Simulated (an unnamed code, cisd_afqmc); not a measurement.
Species: CF4, charge 0, singlet. CF4 (tetrafluoromethane, SMILES FC(F)(F)F).
B3LYP-D3(BJ)/def2-TZVP minimum from the unnamed code:
```
C
F 1 1.3260
F 1 1.3260 2 109.47
F 1 1.3260 2 109.47 3 120.00
F 1 1.3260 2 109.47 4 120.00
```
Charge 0, spin multiplicity 1.

Atomisation energy term by term, kcal/mol (programs: unnamed code, cisd_afqmc). UHF or UKS for unpaired electrons; spin-orbit terms are left out. Cores are frozen in correlated methods. Rows without X2C or -DK are non-relativistic. AFQMC/CISD: phaseless, guided by CISD from CCSD amplitudes; bars are statistical, one sigma. Outlying blocks are dropped, and bars are widened where a walk drifts. Over all cases where full CI ran beside it in this data, AFQMC minus full CI had a median of +0.1 mEh and passed +0.4 mEh in a tenth of the cases. CBS(X,Y): correlation extrapolated as X^-3, Hartree-Fock from the larger set (Q,5: extrapolated as (X+1)exp(-9√X)). A bracket is a step between two methods taken in the basis named. '+ core + X2C': CCSD(T) terms for core correlation (cc-pwCVTZ) and scalar relativity (cc-pVTZ-DK).

```csv
term,basis,kcal/mol
Hartree-Fock,"CBS(cc-pVQZ,cc-pV5Z)",313.73
CCSD correlation,"CBS(cc-pVQZ,cc-pV5Z)",150.47
(T),"CBS(cc-pVQZ,cc-pV5Z)",13.73
CCSDT(Q) - CCSD(T),cc-pVDZ,0.79
core correlation,cc-pwCVTZ,1.22
scalar relativity,"X2C, cc-pVTZ-DK",-0.85
minus zero-point energy,"B3LYP-D3(BJ)/def2-TZVP, harmonic",-10.53
sum: D0,,468.5
```

The step beyond CCSD(T) by other levels: AFQMC/CISD in cc-pVTZ 0.38 ± 0.27 kcal/mol.
